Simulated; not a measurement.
The gradient vanishes at this geometry of methylamine.

```xyz
7

C     -0.5640     0.0959    -0.0196
N      0.8555    -0.0925    -0.2809
H     -1.1383    -0.6083    -0.6221
H     -0.8583     1.0983    -0.3312
H     -0.8644    -0.0334     1.0277
H      1.1547    -1.0227    -0.0220
H      1.4147     0.5628     0.2481
```
Charge 0, spin multiplicity 1.

Question: Is this stationary point a minimum or a saddle point for CAM-B3LYP/def2-TZVP, unrestricted? Give the evidence from the Hessian.

Answer: Minimum. Vibrational wavenumbers (cm⁻¹): 299, 822, 980, 1085, 1175, 1351 (the lowest ones). No other multiplicity that converged ends lower. At this point <S²> = 0.00.
